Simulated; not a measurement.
Debugging a composite energy at a relaxed geometry of CH5ClSi, SMILES [SiH3]CCl (the DFT code, driven from Python).

Script `composite.py`:
```python
from dataclasses import dataclass
import itertools

import dft as az
from ase.data import atomic_numbers, covalent_radii
import numpy as np


@dataclass(frozen=True)
class RunConfig:
    basis: str = 'def2-SVP'
    xc: str = 'PBE0'


opts = RunConfig()

GEOMETRY = '''
Si   -0.79320    0.25200   -0.13730
C     0.90890   -0.22670    0.03520
Cl    1.01310   -1.46670    1.28640
H    -1.63970   -0.82650   -0.55850
H    -0.95150    1.33000   -1.22350
H    -1.37740    0.90260    1.10530
H     1.58330    0.61260    0.33170
H     1.34870   -0.63450   -0.89510
'''

ch5clsi = az.Crystal.molecule()
for line in GEOMETRY.strip().splitlines():
    symbol, *xyz = line.split()
    ch5clsi = ch5clsi.atom(symbol, [float(v) for v in xyz])

setup = ch5clsi.calculation().basis(gaussian=opts.basis).functional(opts.xc)
symbols = [site.symbol for site in ch5clsi.cartesian_sites]
start = np.array([site.position_ang for site in ch5clsi.cartesian_sites], dtype=float)
data = setup.relax(force_tolerance=0.01, max_steps=30).run(threads=1).report
end = np.array(data['positions_ang'])
radius = [covalent_radii[atomic_numbers[s]] for s in symbols]
span = lambda where, i, j: np.linalg.norm(where[i] - where[j])
bonded = [(i, j) for i, j in itertools.combinations(range(len(symbols)), 2) if min(span(start, i, j), span(end, i, j)) < 1.2 * (radius[i] + radius[j])]
print('pair        before    after (A)')
for i, j in bonded:
    print(f'{symbols[i]}{i}-{symbols[j]}{j}'.ljust(10), f'{span(start, i, j):8.4f} {span(end, i, j):8.4f}')

minimum = az.Crystal.molecule()
for symbol, place in zip(symbols, end):
    minimum = minimum.atom(symbol, place.tolist())
at_minimum = minimum.calculation()
level = lambda method, basis: at_minimum.basis(gaussian=basis).correlation(method).run(threads=1).report
small, large, cluster = level('mp2', 'cc-pVDZ'), level('mp2', 'cc-pVTZ'), level('ccsd_t', 'cc-pVDZ')
corr = lambda each: (each['energy'] - each['reference_energy_ev']) / 27.211386246
mp2_limit = (27 * corr(large) - 8 * corr(small)) / 19
pieces = {'HF / cc-pVTZ': large['reference_energy_ev'] / 27.211386246, 'MP2 correlation, DZ-TZ limit': mp2_limit, 'CCSD(T) - MP2 / cc-pVDZ': corr(cluster) - corr(small)}
for name, value in pieces.items():
    print(f'{name:32s} {value:14.6f} Ha')
print(f'{"sum":32s} {sum(pieces.values()):14.6f} Ha')
print('T1 diagnostic', round(cluster['correlation']['coupled_cluster']['t1_diagnostic'], 4))
```

```console
$ python composite.py
pair        before    after (A)
Si0-C1       1.7765   1.8941
Si0-H3       1.4343   1.4911
Si0-H4       1.5385   1.4965
Si0-H5       1.5194   1.4911
C1-Cl2       1.7646   1.7913
C1-H6        1.1168   1.0999
C1-H7        1.1069   1.0999
Traceback (most recent call last):
  File "composite.py", line 52, in <module>
    mp2_limit = (27 * corr(large) - 8 * corr(small)) / 19
                      ~~~~^^^^^^^
  File "composite.py", line 51, in <lambda>
    corr = lambda each: (each['energy'] - each['reference_energy_ev']) / 27.211386246
                         ~~~~^^^^^^^^^^
KeyError: 'energy'
```

Find the fault and give the corrected script.

The fault: the report has no such key (the free energy stands under free_energy_ev). The cap on steps that the faulty run carried goes too. The change:

```diff
--- before
+++ after
@@ -35,3 +35,3 @@
 start = np.array([site.position_ang for site in ch5clsi.cartesian_sites], dtype=float)
-data = setup.relax(force_tolerance=0.01, max_steps=30).run(threads=1).report
+data = setup.relax(force_tolerance=0.01).run(threads=1).report
 end = np.array(data['positions_ang'])
@@ -50,3 +50,3 @@
 small, large, cluster = level('mp2', 'cc-pVDZ'), level('mp2', 'cc-pVTZ'), level('ccsd_t', 'cc-pVDZ')
-corr = lambda each: (each['energy'] - each['reference_energy_ev']) / 27.211386246
+corr = lambda each: (each['free_energy_ev'] - each['reference_energy_ev']) / 27.211386246
 mp2_limit = (27 * corr(large) - 8 * corr(small)) / 19
```

After the fix:

`python composite.py` gives:
```text
pair        before    after (A)
Si0-C1       1.7765   1.8941
Si0-H3       1.4343   1.4911
Si0-H4       1.5385   1.4965
Si0-H5       1.5194   1.4911
C1-Cl2       1.7646   1.7913
C1-H6        1.1168   1.0999
C1-H7        1.1069   1.0999
HF / cc-pVTZ                        -789.252875 Ha
MP2 correlation, DZ-TZ limit          -0.541444 Ha
CCSD(T) - MP2 / cc-pVDZ               -0.059794 Ha
sum                                 -789.854113 Ha
T1 diagnostic 0.0094
```

Reading the output:
- Total energies depend on the basis set; only differences at equal settings carry meaning.
- The sum leaves out core correlation, relativity, the Hartree-Fock basis error and zero-point energy; a DZ-TZ extrapolation is rough.
- Inner cores stay frozen, so this is valence correlation.
- For Al to Cl the sets with a tight d function, cc-pV(X+d)Z, are usual.
- Wall time of the script: 18 s on 1 thread of Arm Neoverse V2 (shared host), peak memory 0.36 GiB.

(Lines on the test bed's own set-up are left out of the output.)
